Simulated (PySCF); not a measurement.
Molfile (atoms numbered from 1):
```
C4H8O
     RDKit          3D

 13 12  0  0  0  0  0  0  0  0999 V2000
    2.1956    0.0099   -0.4129 C   0  0  0  0  0  0  0  0  0  0  0  0
    1.4402    0.7053    0.4458 C   0  0  0  0  0  0  0  0  0  0  0  0
    0.1145    0.6344    0.6312 O   0  0  0  0  0  0  0  0  0  0  0  0
   -0.6121   -0.2740   -0.1637 C   0  0  0  0  0  0  0  0  0  0  0  0
   -2.0689   -0.1799    0.2147 C   0  0  0  0  0  0  0  0  0  0  0  0
    1.7943   -0.7364   -1.0998 H   0  0  0  0  0  0  0  0  0  0  0  0
    3.2702    0.1930   -0.4337 H   0  0  0  0  0  0  0  0  0  0  0  0
    1.8783    1.4473    1.1209 H   0  0  0  0  0  0  0  0  0  0  0  0
   -0.4614   -0.0334   -1.2333 H   0  0  0  0  0  0  0  0  0  0  0  0
   -0.2246   -1.2984   -0.0048 H   0  0  0  0  0  0  0  0  0  0  0  0
   -2.6664   -0.8819   -0.3849 H   0  0  0  0  0  0  0  0  0  0  0  0
   -2.2098   -0.4232    1.2780 H   0  0  0  0  0  0  0  0  0  0  0  0
   -2.4500    0.8373    0.0424 H   0  0  0  0  0  0  0  0  0  0  0  0
  1  2  2  0
  2  3  1  0
  3  4  1  0
  4  5  1  0
  1  6  1  0
  1  7  1  0
  2  8  1  0
  4  9  1  0
  4 10  1  0
  5 11  1  0
  5 12  1  0
  5 13  1  0
M  END
```

- geometry from PBE0-D3(BJ)/def2-SVP
- NMR shieldings at PBE0/pcSseg-1/GIAO
- program: PySCF 2.14.0 with density-fitted response routines
- one computed conformer, no relativistic terms, gas phase, one averaged value for each set of equivalent atoms

Scale: TMS for 13C, 1H; H2O for 17O (reference shieldings calculated alike).

| atoms | nucleus | count | δ (ppm) |
| --- | --- | --- | --- |
| H6 | 1H | 1 | 4.02 |
| H9/H10 | 1H | 2 | 3.39 |
| C1 | 13C | 1 | 86.9 |
| H8 | 1H | 1 | ? |
| C2 | 13C | 1 | ? |
| H7 | 1H | 1 | 4.01 |
| H11/H12/H13 | 1H | 3 | 1.34 |
| C4 | 13C | 1 | 62.1 |
| O3 | 17O | 1 | 146.8 |
| C5 | 13C | 1 | ? |

Problem. Estimate the values marked ?.

Solution. 
- C2: 159.2 ppm, alkene carbon bearing oxygen; an sp2 carbon further deshielded by the attached heteroatom
- C5: 16.2 ppm, methyl carbon; saturated and bonded to C and H only
- H8: 6.62 ppm, hydrogen on an alkene carbon bearing oxygen; olefinic region

Shifts are as computed. Against solution values, carbons near 30 ppm lie about +2 ppm off and those near 130 ppm about +4 ppm. Of 246 compounds with measured shifts, 49 miss one by over three times the rms of a fit or turn the order of signals round; such compounds aren't used in these exercises. Experimental scales use liquid or dissolved standards, which lie at an offset from isolated H2O (liquid H2O: subtract about 36 ppm).

The PBE0/pcSseg-1 NMR shielding run behind this (13 atoms in its input) took 7.2 s on one thread (processor not recorded).
